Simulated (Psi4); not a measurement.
# BNH4 (SMILES BN) at HF/def2-SVP (sweep point 8)

Aim: the vertical singlet–triplet gap of BNH4 at HF/def2-SVP (sweep point 8), from 2 runs. The job is set up through a Python script.

The calculation is run with Psi4 1.11.

2 further runs of the same task are left out: 2 set aside as unsound or not needed.

### Step 1. The structure to begin with

BNH4: 6 atoms, total charge 0, spin state singlet. As SMILES, `BN`. The coordinates come from a PBE0-D4/def2-TZVP relaxation.

Bond lengths: B1–N2 1.385 Å, B1–H3 1.197 Å, B1–H4 1.197 Å, N2–H5 1.006 Å, N2–H6 1.006 Å. Angles: B1–N2–H5 123.2°, B1–N2–H6 123.2°, N2–B1–H3 119.0°, N2–B1–H4 119.0°, H5–N2–H6 113.5°, H3–B1–H4 122.0°.

### Step 2. The energy at HF/def2-SVP (sweep point 8)

bh4n.py

```python
import psi4

psi4.set_memory(1600000000)
psi4.set_num_threads(1)
psi4.set_output_file('run.log', False)

mol = psi4.geometry("""
B     -0.24226289    -1.28425787    -0.04837699
N      0.27608899     1.28010048     0.02040904
H      0.42670016    -2.58514534     1.67713194
H     -1.34548500    -2.13293388    -1.83152256
H     -0.22979070     2.48253321    -1.36211459
H      1.19430691     2.11913888     1.45754576
units bohr
symmetry c1
""")

psi4.set_options({
    'basis': 'def2-SVP',
    'reference': 'rhf',
    'puream': True,
    'scf_type': 'pk',
})

e_tot = psi4.energy('hf')
print(f'total energy {e_tot:.8f} hartree = {e_tot * 27.211386:.5f} eV')
```

Run with:

```bash
$ python bh4n.py
```

run.log:

```text
[...]
  Running in c1 symmetry.
[...]
  Nuclear repulsion =   32.316093054913715
[...]
  Multiplicity = 1
[...]
  Nalpha       = 8
  Nbeta        = 8
[...]
    Number of basis functions: 48
[...]
   @RHF iter   1:   -81.36943875046903   -6.92798e-01   7.43341e-03 ADIIS/DIIS
[...]
   @RHF iter   8:   -81.43461045517742   -5.13091e-09   2.33520e-07 DIIS
[...]
    Orbital Energies [Eh]
    ---------------------
    Doubly Occupied:
       1A    -15.557777     2A     -7.589240     3A     -1.145131
       4A     -0.712167     5A     -0.683597     6A     -0.550143
       7A     -0.459665     8A     -0.439209
[...]
  @RHF Final Energy:   -81.43461045517742
   => Energetics <=
    Nuclear Repulsion Energy =             32.3160930549137149
    One-Electron Energy =                -173.2275457193186980
    Two-Electron Energy =                  59.4768422092275486
    Total Energy =                        -81.4346104551774204
[...]
 Multipole Moments:
 ------------------------------------------------------------------------------------
     Multipole            Electronic (a.u.)      Nuclear  (a.u.)        Total (a.u.)
 ------------------------------------------------------------------------------------
 L = 1.  Multiply by 2.5417464519 to convert [e a0] to [Debye]
 Dipole X            :          0.0682448            0.0811556            0.1494004
 Dipole Y            :          0.3381115            0.4016450            0.7397565
 Dipole Z            :          0.0090938            0.0107185            0.0198122
 Magnitude           :                                                    0.7549521
[...]
```

The script printed:

```text
total energy -81.43461046 hartree = -2215.94862 eV
```

Run time: 1.3 s. Hardware: 1 thread of Intel Xeon 6975P-C (Granite Rapids), shared host; peak memory 0.19 GiB.

### Step 3. The triplet, same level

job.py

```python
import psi4

psi4.set_memory('1600 MB')
psi4.set_num_threads(1)
psi4.set_output_file('bh4n.out', False)

m = psi4.geometry("""
0 3
B     -0.24226289    -1.28425787    -0.04837699
N      0.27608899     1.28010048     0.02040904
H      0.42670016    -2.58514534     1.67713194
H     -1.34548500    -2.13293388    -1.83152256
H     -0.22979070     2.48253321    -1.36211459
H      1.19430691     2.11913888     1.45754576
units au
symmetry c1
""")

psi4.set_options({
    'basis': 'def2-SVP',
    'reference': 'uhf',
    'puream': True,
    'scf_type': 'pk',
    'maxiter': 150,
})

result, w = psi4.energy("hf", return_wfn=True)
print('E =', round(result, 9))
```

Run with:

```bash
$ python job.py
```

bh4n.out:

```text
[...]
  Running in c1 symmetry.
[...]
  Nuclear repulsion =   32.316093054913715
[...]
  Multiplicity = 3
[...]
  Nalpha       = 9
  Nbeta        = 7
[...]
    Number of basis functions: 48
[...]
   @UHF iter   1:   -81.07135707611744   -3.94716e-01   8.51561e-03 ADIIS/DIIS
[...]
   @UHF iter  10:   -81.16750342194094   -7.26870e-09   3.17910e-07 DIIS
[...]
   @S^2 Observed:                2.020339852E+00
[...]
    Orbital Energies [Eh]
    ---------------------
    Alpha Occupied:
       1A    -15.518923     2A     -7.592099     3A     -1.133980
       4A     -0.775387     5A     -0.686482     6A     -0.597111
       7A     -0.574170     8A     -0.470768     9A     -0.180025
    Alpha Virtual:
      10A      0.183202    11A      0.235097    12A      0.244163
      13A      0.296459    14A      0.310953    15A      0.326512
      16A      0.409357    17A      0.461895    18A      0.739820
      19A      0.779601    20A      0.787597    21A      0.824270
      22A      0.995090    23A      1.048102    24A      1.054502
      25A      1.080314    26A      1.145605    27A      1.261831
[...]
  @UHF Final Energy:   -81.16750342194094
   => Energetics <=
    Nuclear Repulsion Energy =             32.3160930549137149
    One-Electron Energy =                -173.0579140728332561
    Two-Electron Energy =                  59.5743175959785987
    Total Energy =                        -81.1675034219409355
  UHF NO Occupations:
  HONO-2 :    7  A 1.9919796
  HONO-1 :    8  A 1.0000000
[...]
 Multipole Moments:
 ------------------------------------------------------------------------------------
     Multipole            Electronic (a.u.)      Nuclear  (a.u.)        Total (a.u.)
 ------------------------------------------------------------------------------------
 L = 1.  Multiply by 2.5417464519 to convert [e a0] to [Debye]
 Dipole X            :         -0.0232120            0.0811556            0.0579436
 Dipole Y            :         -0.1159922            0.4016450            0.2856528
 Dipole Z            :         -0.0027966            0.0107185            0.0079219
 Magnitude           :                                                    0.2915780
[...]
```

The script printed:

```text
E = -81.167503422
```

It took 1.3 s on 1 thread of Intel Xeon 6975P-C (Granite Rapids), shared host; peak memory 0.19 GiB.

### Step 4. Summary of results

At HF/def2-SVP (sweep point 8):

| quantity | value |
| --- | --- |
| singlet: total energy | -81.43461 Eh |
| singlet: dipole moment | 1.92 D |
| singlet: HOMO energy | -11.95 eV |
| singlet: LUMO energy | 4.16 eV |
| singlet: HOMO–LUMO gap | 16.11 eV |
| triplet: total energy | -81.16750 Eh |
| triplet: dipole moment | 0.74 D |
| triplet: HOMO energy (highest over α and β) | -4.90 eV |
| triplet: LUMO energy (lowest over α and β) | -2.51 eV |
| triplet: ⟨S²⟩ | 2.020 |
| vertical energy of the triplet above the singlet | 7.268 eV |

What this shows: At this shape the triplet lies 7.27 eV (168 kcal/mol) above the singlet.
